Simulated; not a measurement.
**NH3 ··· CH2F2**

The pair of NH3 (SMILES N, atoms 1–4) and CH2F2 (SMILES FCF, atoms 5–9), both closed shells, in one local arrangement (a lower one may exist), relaxed at PBE0-D4/def2-TZVP:

```csv
atom,x (Å),y (Å),z (Å)
N1,-0.4732,-0.2066,-2.0081
H2,0.1024,0.5902,-2.2487
H3,-1.1642,0.1030,-1.3359
H4,0.1157,-0.8820,-1.5366
F5,0.7114,-1.1088,1.0769
C6,0.3301,0.1346,1.4486
F7,-1.0161,0.2189,1.3474
H8,0.6145,0.2920,2.4922
H9,0.7795,0.8588,0.7644
```

Program: an electronic-structure code. Basis: def2-TZVPPD, with def2-QZVPPD for the basis limit. Cores are frozen in the correlated methods. B3LYP uses VWN-RPA correlation. Extrapolation: Hartree–Fock as exp(−7.88 √X), correlation as X^−2.97. Interaction energies count from these two fragments, frozen as in the pair, with the counterpoise correction; negative means bound.

(1) What is the interaction energy by CCSD(T) at an estimated basis limit (MP2 extrapolated from triple and quadruple zeta, plus CCSD(T) − MP2 in triple zeta)? (Judge from chemistry; the value comes from the calculation.)

The T1 diagnostic stays at or below 0.012.

## Answers

(1) Computed: -5.3 kJ/mol. Hartree–Fock alone gives 0.7 kJ/mol at the basis limit, so without correlation the pair would not bind at this distance. It counts from the two fragments frozen as in the pair.

The same quantity by other methods in triple zeta, and each one's difference from that estimate:
```csv
method,E_int (kJ/mol),difference
PBE-D4,-5.9,-0.6
revPBE-D4,-4.1,1.2
BLYP-D4,-4.1,1.2
r2SCAN-D4,-6.4,-1.1
B97M-V,-5.6,-0.3
PBE0-D4,-5.4,-0.1
B3LYP-D4,-4.8,0.4
HSE06-D4,-5.3,-0.1
wB97X-V,-5.6,-0.3
wB97M-V,-5.3,0.0
B2PLYP,-2.2,3.1
HF,0.7,6.0
MP2,-4.0,1.3
CCSD,-3.8,1.5
CCSD(T),-4.6,0.7
```
Differences are method less estimate.

Basis-set superposition shift (counterpoise-corrected less uncorrected): CCSD(T) 1.6; MP2 1.6; HF 0.3; PBE0-D4 0.5; wB97M-V 0.5 kJ/mol.

For scale, one of the runs: CCSD(T)/def2-TZVPPD, 239 basis functions, launched by `dft run in.yaml --threads 4 --pin off --events-out ev --progress --plain --max-ram 9574MiB`. Time: 120 s of wall clock on 4 CPU threads of an Arm Neoverse V1; the host was shared. Peak host memory: 4.9 GiB.
